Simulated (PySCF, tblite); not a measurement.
# C₅H₁₀O: deprotonation

Wanted: deprotonation for C₅H₁₀O (`CCC(=O)CC`).

Computed with tblite 0.8.0 and PySCF 2.14.0 and routines of our own; the level stands in each step. Atoms count from 0.

## Step 1: The system as given

16 atoms, charge 0, multiplicity 1; geometry from: start built from the parent or by distance geometry.

## Step 2: Geometry optimisation with GFN2-xTB

What the job is given:

```
{"job": {"kind": "relax", "xc": "GFN2-xTB", "basis": "xTB"}, "charge": 0, "multiplicity": 1}
C      2.542200    -0.359000     0.209000
C      1.191500    -0.087600    -0.506100
C      0.049100    -0.039700     0.487400
O      0.171600    -0.161900     1.676800
C     -1.330000     0.218800    -0.136800
C     -2.459700     0.272800     0.864300
H      3.340600    -0.385800    -0.526800
H      2.762000     0.448900     0.940600
H      2.515900    -1.310800     0.755300
H      0.997300    -0.900800    -1.197400
H      1.244700     0.851300    -1.029500
H     -1.287500     1.167700    -0.687600
H     -1.535200    -0.576700    -0.850900
H     -3.399400     0.457300     0.368900
H     -2.287900     1.091200     1.602400
H     -2.530400    -0.667600     1.443800
```

Started as:

```bash
$ OMP_NUM_THREADS=1 python redox_run.py task.json out
```

The driver reads the jobs from task.json and runs them one after another.

What it wrote:

```text
step      E/eV     max force
  0    -540.36035    1.418
  1    -540.41915    0.293
  2    -540.42506    0.204
  3    -540.42781    0.304
  4    -540.42944    0.132
  5    -540.43059    0.115
  6    -540.43188    0.095
  7    -540.43274    0.091
  8    -540.43377    0.067
  9    -540.43439    0.069
 10    -540.43488    0.050
 11    -540.43524    0.050
 12    -540.43551    0.040
 13    -540.43564    0.022
 14    -540.43570    0.017
 15    -540.43575    0.015
 16    -540.43578    0.016
 17    -540.43581    0.011
 18    -540.43582    0.008
 19    -540.40124    0.543
 20    -540.42407    0.261
 21    -540.43479    0.194
 22    -540.43590    0.269
 23    -540.43658    0.053
 24    -540.43678    0.061
 25    -540.43707    0.035
 26    -540.43718    0.029
 27    -540.43725    0.017
 28    -540.43728    0.014
 29    -540.43731    0.017
 30    -540.43734    0.020
 31    -540.43737    0.014
 32    -540.43739    0.014
 33    -540.43741    0.012
 34    -540.43742    0.012
 35    -540.43744    0.009
```

Step by step: (not every step is listed) (the energy doesn't fall at every step)

```
step  energy from step 0 (eV)  largest force (eV/Å)
   0                   0.0000                1.4179
   1                  -0.0588                0.2926
   2                  -0.0647                0.2045
   3                  -0.0675                0.3042
   4                  -0.0691                0.1322
   5                  -0.0702                0.1152
   6                  -0.0715                0.0955
   7                  -0.0724                0.0912
   8                  -0.0734                0.0672
  10                  -0.0745                0.0504
  12                  -0.0752                0.0396
  14                  -0.0753                0.0168
  16                  -0.0754                0.0155
  18                  -0.0755                0.0084
  20                  -0.0637                0.2613
  22                  -0.0755                0.2695
  24                  -0.0764                0.0615
  26                  -0.0768                0.0286
  28                  -0.0769                0.0143
  30                  -0.0770                0.0202
  31                  -0.0770                0.0143
  32                  -0.0770                0.0143
  33                  -0.0771                0.0122
  34                  -0.0771                0.0117
  35                  -0.0771                0.0090
```

Close pairs (by a distance rule), those that changed most:

```
  bond  before (Å)  after (Å)  change (Å)
 C0–C1       1.552      1.523      -0.029
C5–H14       1.115      1.087      -0.029
 C0–H7       1.112      1.087      -0.025
C5–H15       1.107      1.087      -0.020
 C2–C4       1.536      1.517      -0.019
C1–H10       1.076      1.092      +0.016
 C4–C5       1.510      1.523      +0.013
 C0–H8       1.098      1.087      -0.011
```

The end geometry stands in the next job.

## Step 3: Harmonic vibrations with GFN2-xTB

What the job is given:

```
{"job": {"kind": "ir", "xc": "GFN2-xTB", "basis": "xTB"}, "charge": 0, "multiplicity": 1}
C      2.524678    -0.302985     0.208068
C      1.172579    -0.190656    -0.483815
C      0.034109    -0.032796     0.506564
O      0.176254    -0.168520     1.693539
C     -1.299209     0.311046    -0.130509
C     -2.448812     0.234333     0.865454
H      3.317883    -0.453136    -0.520006
H      2.733821     0.601498     0.773784
H      2.519231    -1.139441     0.902017
H      0.974634    -1.093560    -1.068195
H      1.159174     0.653762    -1.176253
H     -1.218087     1.325120    -0.531717
H     -1.471271    -0.359547    -0.975160
H     -3.385548     0.520937     0.394107
H     -2.258554     0.897522     1.705236
H     -2.544969    -0.777384     1.251488
```

What it wrote:

```text
mode    cm-1     km/mol
  1      28.6      0.03
  2      43.5      0.23
  3     166.5      0.13
  4     181.4      0.41
  5     194.9      0.35
  6     285.0      8.96
  7     403.5      0.03
  8     469.5      0.33
  9     623.2      3.89
 10     737.1      0.19
 11     822.3     11.26
 12     831.9     36.73
 13     988.3      0.05
 14    1003.0     54.81
 15    1038.3     17.22
 16    1058.4      1.10
 17    1096.1      2.22
 18    1120.3     60.66
 19    1120.7      1.37
 20    1218.1      0.02
 21    1241.3      0.62
 22    1310.1      7.82
 23    1320.6     39.66
 24    1410.2      7.66
 25    1410.7      1.56
 26    1440.6      3.21
 27    1448.4     10.61
 28    1489.2      0.10
 29    1489.6      5.86
 30    1499.3      3.19
 31    1499.4      5.58
 32    1779.3    283.13
 33    2953.5      0.47
 34    2957.9     35.31
 35    2975.2     10.37
 36    2981.4     39.85
 37    3040.0     59.40
 38    3040.6     20.38
 39    3046.7      2.26
 40    3047.1     54.16
 41    3053.7      7.37
 42    3054.3     30.42
ZPE 364.380  H(298)-E 387.925  G(298)-E 282.510 kJ/mol  S 353.56 J/(mol K)
```

The strongest bands and the atoms that carry them (share of the mass-weighted mode):

```
cm⁻¹  km/mol                                 atoms
 832    36.7                               C2 14 %
1003    54.8   C2 25 %, C0 15 %, C5 15 %, H13 13 %
1120    60.7             C2 21 %, C1 13 %, C0 11 %
1321    39.7  C4 18 %, C1 18 %, H12 14 %, H10 14 %
1779   283.1                      C2 62 %, O3 37 %
2981    39.9                    H10 39 %, H12 37 %
3040    59.4                     H6 64 %, H13 28 %
3047    54.2           H15 51 %, H7 23 %, H14 12 %
```

## Step 4: Geometry optimisation at PBE0-D3(BJ)/ma-def2-SVP

The job, as its differences from that of step 3:

```diff
@@ -1,2 +1,2 @@
-{"job": {"kind": "ir", "xc": "GFN2-xTB", "basis": "xTB"}, "charge": 0, "multiplicity": 1}
+{"job": {"xc": "PBE0", "basis": "ma-def2-SVP", "d3": "d3bj", "grid": 1, "kind": "geom"}, "charge": 0, "multiplicity": 1}
 C      2.524678    -0.302985     0.208068
```

What it wrote:

```text
step   0  E = -271.27995911  max force = 0.020196
step   1  E = -271.28186271  max force = 0.003702
step   2  E = -271.28190983  max force = 0.000114
step   3  E = -271.28191031  max force = 0.000038
optimisation converged
```

Wall time 26 s (1 thread of Arm Neoverse V2, shared host).

Along the way:

```
step  energy from step 0 (eV)  largest force component (eV/Å)
   0                   0.0000                          1.0385
   1                  -0.0518                          0.1904
   2                  -0.0531                          0.0059
   3                  -0.0531                          0.0020
```

Close pairs (by a distance rule), those that changed most:

```
  bond  before (Å)  after (Å)  change (Å)
 C0–H7       1.087      1.100      +0.013
C5–H15       1.087      1.100      +0.013
C5–H13       1.087      1.100      +0.013
 C0–H6       1.087      1.100      +0.013
 C1–H9       1.094      1.106      +0.012
C4–H11       1.094      1.106      +0.012
C5–H14       1.087      1.099      +0.012
 C0–H8       1.087      1.099      +0.012
```

The final coordinates are the input of the step that follows.

```
                         at the end point                value
  point group (found at 0.08 Å tolerance)                   C2
rotational constants (GHz, main isotopes)  8.932, 1.957, 1.675
                        dipole moment (D)                 2.88
```

## Step 5: Harmonic vibrations (C₅H₁₀O): PBE0-D3(BJ)/ma-def2-SVP

What the job is given:

```
{"job": {"xc": "PBE0", "basis": "ma-def2-SVP", "d3": "d3bj", "grid": 2, "kind": "hessian"}, "charge": 0, "multiplicity": 1}
C      2.543781    -0.307391     0.205635
C      1.189026    -0.192338    -0.464242
C      0.032555    -0.032753     0.500552
O      0.173135    -0.171786     1.693994
C     -1.309687     0.309810    -0.111462
C     -2.470456     0.238547     0.860631
H      3.339752    -0.452579    -0.539195
H      2.776423     0.597424     0.786107
H      2.564883    -1.153229     0.907093
H      0.968958    -1.090571    -1.070680
H      1.157369     0.644775    -1.183663
H     -1.210227     1.325628    -0.537070
H     -1.467350    -0.345090    -0.986486
H     -3.412157     0.525541     0.370468
H     -2.306828     0.906372     1.718061
H     -2.587830    -0.778303     1.263084
```

What it wrote:

```text
coarse grid: 12720 points
cycle   1  E = -271.1061427906  dE =  5.094e-01  |g| = 7.668e-01  |ddm| = 4.439e+00
cycle   2  E = -270.7245043271  dE =  3.816e-01  |g| = 1.580e+00  |ddm| = 4.281e+00
cycle   3  E = -271.2299248322  dE = -5.054e-01  |g| = 1.571e-01  |ddm| = 3.538e+00
cycle   4  E = -271.2355980116  dE = -5.673e-03  |g| = 5.204e-02  |ddm| = 2.170e-01
cycle   5  E = -271.2362413794  dE = -6.434e-04  |g| = 6.348e-03  |ddm| = 7.216e-02
cycle   6  E = -271.2362498463  dE = -8.467e-06  |g| = 1.868e-03  |ddm| = 1.281e-02
final grid: 120968 points
cycle   7  E = -271.2819665458  dE = -1.310e-05  |g| = 1.293e-02  |ddm| = 6.411e-02
cycle   8  E = -271.2818865213  dE =  8.002e-05  |g| = 2.396e-02  |ddm| = 3.980e-02
cycle   9  E = -271.2820007242  dE = -1.142e-04  |g| = 2.688e-03  |ddm| = 2.893e-02
cycle  10  E = -271.2820023726  dE = -1.648e-06  |g| = 8.149e-05  |ddm| = 3.100e-03
cycle  11  E = -271.2820023741  dE = -1.553e-09  |g| = 3.404e-05  |ddm| = 3.021e-04
cycle  12  E = -271.2820023744  dE = -2.734e-10  |g| = 1.270e-05  |ddm| = 7.816e-05
cycle  13  E = -271.2820023744  dE = -4.354e-11  |g| = 1.170e-06  |ddm| = 2.317e-05
converged SCF energy = -271.2820023744

mode    cm-1
  1      53.2
  2      60.3
  3     193.8
  4     196.3
  5     218.1
  6     305.0
  7     413.7
  8     463.7
  9     638.8
 10     701.0
 11     804.0
 12     817.8
 13     986.6
 14     987.5
 15    1020.1
 16    1036.7
 17    1125.7
 18    1125.9
 19    1145.6
 20    1246.1
 21    1285.3
 22    1343.4
 23    1387.3
 24    1397.1
 25    1406.2
 26    1424.7
 27    1435.0
 28    1463.4
 29    1463.7
 30    1471.9
 31    1474.0
 32    1845.2
 33    3043.5
 34    3050.6
 35    3069.4
 36    3069.8
 37    3089.2
 38    3097.5
 39    3163.9
 40    3164.0
 41    3171.9
 42    3172.0
ZPE 371.015  H(298)-E 394.008  G(298)-E 290.436 kJ/mol  S 347.38 J/(mol K)
```

Run time: 7.9 min. Hardware: 1 thread of Arm Neoverse V2, shared host; peak memory 2.2 GiB.

Zero-point energy 371.01 kJ/mol (xTB gave 364.38).

## Step 6: Single point (C5H10O): wB97X-D3(BJ)/ma-def2-TZVP

Geometry: PBE0-D3(BJ)/ma-def2-SVP.

The job, as its differences from that of step 5:

```diff
@@ -1,2 +1,2 @@
-{"job": {"xc": "PBE0", "basis": "ma-def2-SVP", "d3": "d3bj", "grid": 2, "kind": "hessian"}, "charge": 0, "multiplicity": 1}
+{"job": {"kind": "sp", "xc": "wB97X", "basis": "ma-def2-TZVP", "d3": "d3bj", "grid": 2}, "charge": 0, "multiplicity": 1}
 C      2.543781    -0.307391     0.205635
```

What it wrote:

```text
coarse grid: 12720 points
cycle   1  E = -271.8852476406  dE =  8.132e-01  |g| = 8.206e-01  |ddm| = 2.832e+00
cycle   2  E = -271.7649267095  dE =  1.203e-01  |g| = 1.223e+00  |ddm| = 1.709e+00
cycle   3  E = -272.0251944337  dE = -2.603e-01  |g| = 4.805e-02  |ddm| = 1.024e+00
cycle   4  E = -272.0258620672  dE = -6.676e-04  |g| = 2.607e-02  |ddm| = 8.684e-02
cycle   5  E = -272.0260433995  dE = -1.813e-04  |g| = 6.459e-03  |ddm| = 3.889e-02
cycle   6  E = -272.0260607877  dE = -1.739e-05  |g| = 1.881e-03  |ddm| = 1.524e-02
cycle   7  E = -272.0260628352  dE = -2.048e-06  |g| = 5.656e-04  |ddm| = 8.127e-03
final grid: 120968 points
cycle   8  E = -272.0125951562  dE = -5.368e-05  |g| = 5.086e-03  |ddm| = 7.774e-02
cycle   9  E = -272.0125936800  dE =  1.476e-06  |g| = 6.082e-03  |ddm| = 9.632e-03
cycle  10  E = -272.0125998808  dE = -6.201e-06  |g| = 6.205e-04  |ddm| = 3.871e-03
cycle  11  E = -272.0125999470  dE = -6.618e-08  |g| = 2.266e-04  |ddm| = 8.600e-04
cycle  12  E = -272.0125999601  dE = -1.314e-08  |g| = 2.090e-05  |ddm| = 2.907e-04
cycle  13  E = -272.0125999604  dE = -2.440e-10  |g| = 7.959e-06  |ddm| = 8.778e-05
converged SCF energy = -272.0125999604
```

It took 14 s on 1 thread of Arm Neoverse V2, shared host; peak memory 1.1 GiB.

## Step 7: Relaxing the molecule with GFN2-xTB

This step treats C₅H₉O−, `C/C=C(\[O-])CC`.

What the job is given:

```
{"job": {"kind": "relax", "xc": "GFN2-xTB", "basis": "xTB"}, "charge": -1, "multiplicity": 1}
C      2.560000    -0.313500     0.200400
C      1.178300    -0.183700    -0.487300
C      0.050000    -0.040400     0.503700
O      0.170600    -0.157200     1.673400
C     -1.312900     0.306000    -0.100100
C     -2.481500     0.236800     0.851900
H      3.340200    -0.446800    -0.550200
H      2.787900     0.606400     0.791100
H      2.573900    -1.160100     0.905900
H      1.148000     0.642100    -1.178400
H     -1.217100     1.321700    -0.543900
H     -1.475800    -0.351800    -0.986600
H     -3.423300     0.527900     0.387100
H     -2.299400     0.904500     1.709200
H     -2.595300    -0.761400     1.263600
```

What it wrote:

```text
step      E/eV     max force
  0    -530.25080    7.094
  1    -530.48274    5.051
  2    -530.73593    1.670
  3    -530.81137    1.503
  4    -530.86406    1.245
  5    -531.00312    0.736
  6    -531.03526    0.639
  7    -531.08413    0.463
  8    -531.10469    0.492
  9    -531.11954    0.296
 10    -531.12894    0.224
 11    -531.13348    0.163
 12    -531.13625    0.150
 13    -531.13814    0.106
 14    -531.13943    0.107
 15    -531.14031    0.112
 16    -531.14124    0.081
 17    -531.14225    0.087
 18    -531.14332    0.095
 19    -531.14435    0.082
 20    -531.14523    0.066
 21    -531.14598    0.073
 22    -531.14673    0.080
 23    -531.14755    0.095
 24    -531.14838    0.090
 25    -531.14921    0.078
 26    -531.15006    0.085
 27    -531.15099    0.130
 28    -531.15202    0.129
 29    -531.15307    0.092
 30    -531.15419    0.106
 31    -531.15572    0.121
 32    -531.15802    0.174
 33    -531.16109    0.177
 34    -531.16452    0.151
 35    -531.16770    0.136
 36    -531.17069    0.197
 37    -531.17257    0.211
 38    -531.17387    0.198
 39    -531.17619    0.107
 40    -531.17751    0.072
 41    -531.17889    0.082
 42    -531.18001    0.085
 43    -531.18109    0.074
 44    -531.18213    0.094
 45    -531.18336    0.106
 46    -531.18480    0.097
 47    -531.18639    0.106
 48    -531.18816    0.106
 49    -531.19028    0.121
 50    -531.19254    0.166
 51    -531.19262    0.205
 52    -531.19584    0.112
 53    -531.19707    0.082
 54    -531.19987    0.118
 55    -531.20120    0.135
 56    -531.20251    0.093
 57    -531.20323    0.068
 58    -531.20366    0.059
 59    -531.20394    0.063
 60    -531.20419    0.034
 61    -531.20437    0.036
 62    -531.20451    0.034
 63    -531.20465    0.031
 64    -531.20477    0.027
 65    -531.20485    0.027
 66    -531.20492    0.027
 67    -531.20500    0.025
 68    -531.20510    0.029
 69    -531.20522    0.030
 70    -531.20535    0.035
 71    -531.20550    0.038
 72    -531.20570    0.036
 73    -531.20601    0.041
 74    -531.20650    0.055
 75    -531.20708    0.049
 76    -531.20765    0.096
 77    -531.20805    0.046
 78    -531.20844    0.045
 79    -531.20884    0.046
 80    -531.20928    0.048
 81    -531.20970    0.062
 82    -531.21029    0.068
 83    -531.21117    0.090
 84    -531.21242    0.121
 85    -531.21346    0.090
 86    -531.21425    0.169
 87    -531.21547    0.072
 88    -531.21617    0.074
 89    -531.21691    0.076
 90    -531.21767    0.074
 91    -531.21811    0.085
 92    -531.21860    0.042
 93    -531.21916    0.051
 94    -531.21981    0.058
 95    -531.22058    0.071
 96    -531.22159    0.108
 97    -531.22292    0.111
 98    -531.22459    0.083
 99    -531.22574    0.077
100    -531.22616    0.054
101    -531.22668    0.062
102    -531.22707    0.061
103    -531.22743    0.063
104    -531.22766    0.032
105    -531.22780    0.031
106    -531.22792    0.043
107    -531.22806    0.043
108    -531.22820    0.022
109    -531.22826    0.020
110    -531.22832    0.022
111    -531.22840    0.025
112    -531.22857    0.028
113    -531.22880    0.031
114    -531.22904    0.031
115    -531.22924    0.040
116    -531.22942    0.044
117    -531.22968    0.045
118    -531.23014    0.065
119    -531.23088    0.081
120    -531.23184    0.105
121    -531.23292    0.103
122    -531.23396    0.064
123    -531.23453    0.089
124    -531.23533    0.073
125    -531.23580    0.081
126    -531.23648    0.095
127    -531.23683    0.076
128    -531.23721    0.042
129    -531.23739    0.038
130    -531.23753    0.029
131    -531.23767    0.029
132    -531.23793    0.052
133    -531.23817    0.054
134    -531.23842    0.055
135    -531.23870    0.043
136    -531.23897    0.034
137    -531.23933    0.048
138    -531.23965    0.059
139    -531.23982    0.070
140    -531.24010    0.034
141    -531.24030    0.029
142    -531.24055    0.039
143    -531.24075    0.056
144    -531.24094    0.037
145    -531.24081    0.118
146    -531.24114    0.042
147    -531.24133    0.030
148    -531.24143    0.030
149    -531.24154    0.050
150    -531.24168    0.030
151    -531.24181    0.031
152    -531.24190    0.029
153    -531.24198    0.035
154    -531.24201    0.055
155    -531.24221    0.024
156    -531.24231    0.023
157    -531.24242    0.027
158    -531.24250    0.017
159    -531.24252    0.028
160    -531.24253    0.041
161    -531.24254    0.035
162    -531.24257    0.007
```

The steps of the relaxation: (not every step is listed)

```
step  energy from step 0 (eV)  largest force (eV/Å)
   0                   0.0000                7.0941
   1                  -0.2319                5.0510
   2                  -0.4851                1.6703
   3                  -0.5606                1.5028
   4                  -0.6133                1.2455
   5                  -0.7523                0.7359
   6                  -0.7845                0.6394
   7                  -0.8333                0.4626
   8                  -0.8539                0.4922
  22                  -0.8959                0.0795
  36                  -0.9199                0.1967
  50                  -0.9417                0.1665
  64                  -0.9540                0.0269
  78                  -0.9576                0.0448
  92                  -0.9678                0.0423
 106                  -0.9771                0.0426
 120                  -0.9810                0.1049
 134                  -0.9876                0.0549
 148                  -0.9906                0.0298
 157                  -0.9916                0.0267
 158                  -0.9917                0.0168
 159                  -0.9917                0.0276
 160                  -0.9917                0.0409
 161                  -0.9917                0.0351
 162                  -0.9918                0.0066
```

Close pairs (by a distance rule), those that changed most:

```
  bond  before (Å)  after (Å)  change (Å)
 C1–C2       1.509      1.361      -0.148
 C2–O3       1.182      1.269      +0.087
 C0–C1       1.549      1.499      -0.050
 C2–C4       1.530      1.556      +0.026
C4–H11       1.116      1.094      -0.021
C4–H10       1.113      1.095      -0.017
 C4–C5       1.509      1.525      +0.016
 C0–H7       1.117      1.101      -0.015
```

The final coordinates are the input of the step that follows.

## Step 8: Infrared spectrum with GFN2-xTB

What the job is given:

```
{"job": {"kind": "ir", "xc": "GFN2-xTB", "basis": "xTB"}, "charge": -1, "multiplicity": 1}
C      2.426191    -0.043397     0.376266
C      1.015839     0.259658    -0.030072
C     -0.010014    -0.613013     0.166048
O      0.044867    -1.768346     0.688126
C     -1.410578    -0.110362    -0.288590
C     -2.112788     0.614845     0.854486
H      3.126867    -0.027035    -0.473341
H      2.815777     0.666302     1.122906
H      2.441022    -1.040250     0.813313
H      0.835696     1.226038    -0.492363
H     -1.317048     0.560579    -1.148983
H     -2.009378    -0.976120    -0.587931
H     -3.119526     0.942954     0.574590
H     -1.533152     1.487985     1.151823
H     -2.190214    -0.049231     1.713406
```

What it wrote:

```text
mode    cm-1     km/mol
  1      28.6      2.85
  2     145.9      2.17
  3     163.3      0.37
  4     199.4      1.97
  5     236.9     10.22
  6     271.7     11.42
  7     408.9      4.23
  8     547.4     14.57
  9     597.5     10.69
 10     677.5      4.52
 11     811.5      1.64
 12     822.5     23.05
 13     984.0     43.68
 14    1029.2      1.46
 15    1044.8      2.42
 16    1051.6     20.99
 17    1079.1      3.61
 18    1106.8     16.17
 19    1201.7     67.97
 20    1245.0      0.75
 21    1291.3      1.23
 22    1375.7     68.59
 23    1389.7      9.69
 24    1412.0     70.96
 25    1489.2      3.89
 26    1504.1      0.01
 27    1506.8      0.25
 28    1517.2      0.97
 29    1526.4     45.27
 30    1701.4    418.58
 31    2797.0    195.68
 32    2848.0    274.28
 33    2912.8    101.90
 34    2917.8    124.20
 35    2944.5    108.17
 36    2965.7    205.53
 37    3005.7     78.78
 38    3016.5     46.42
 39    3020.5     53.12
ZPE 327.749  H(298)-E 350.461  G(298)-E 245.247 kJ/mol  S 352.89 J/(mol K)
```

The strongest bands and the atoms that carry them (share of the mass-weighted mode):

```
cm⁻¹  km/mol               atoms
1701   418.6    C2 59 %, C1 27 %
2797   195.7    H7 46 %, H6 45 %
2848   274.3    H6 48 %, H7 48 %
2913   101.9  H10 49 %, H12 42 %
2918   124.2  H12 48 %, H10 34 %
2944   108.2            H11 83 %
2966   205.5             H9 90 %
3006    78.8            H13 87 %
```

[end of part 1 of 2]
